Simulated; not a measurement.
Reaction: H2S (sulfane, SMILES S) → H2S+ (parent SMILES S, doublet) + e-
Each species at its own B3LYP-D3(BJ)/def2-TZVP minimum.

Property: adiabatic ionisation energy (0 K, harmonic B3LYP-D3(BJ) zero-point energies), in eV. Radicals and triplets start from unrestricted determinants; spin-orbit coupling is neglected. CBS(X,Y): correlation extrapolated as X^-3, Hartree-Fock from the larger set (Q,5: extrapolated as (X+1)exp(-9√X)). A bracket is a step between two methods taken in the basis named. The functionals are non-relativistic, so their misses hold any scalar relativity. Double hybrids freeze cores in their MP2 part. 'core' is core correlation in cc-pwCVTZ (1s frozen past Ne), 'X2C' scalar relativity in cc-pVTZ-DK, both at CCSD(T).

Measured: 10.46 eV (CCCBDB table in ASE).

Task: What does PBE/def2-TZVPD give here, and how do the other levels compare?

Result: PBE gives 10.34 eV, 0.12 eV below it. Errors of the others: wB97M-V/def2-TZVPD -0.06; B2PLYP/def2-TZVPD -0.15; CCSD(T)/CBS(cc-pV(Q+d)Z,cc-pV(5+d)Z) + core + X2C 0.01; CCSD(T)/CBS(cc-pV(Q+d)Z,cc-pV(5+d)Z) + [CCSDT(Q) - CCSD(T)]/cc-pV(Q+d)Z + [CCSDTQ - CCSDT(Q)]/cc-pV(D+d)Z + core + X2C 0.01 eV. Nearer than PBE: wB97M-V/def2-TZVPD, CCSD(T)/CBS(cc-pV(Q+d)Z,cc-pV(5+d)Z) + core + X2C, CCSD(T)/CBS(cc-pV(Q+d)Z,cc-pV(5+d)Z) + [CCSDT(Q) - CCSD(T)]/cc-pV(Q+d)Z + [CCSDTQ - CCSDT(Q)]/cc-pV(D+d)Z + core + X2C.
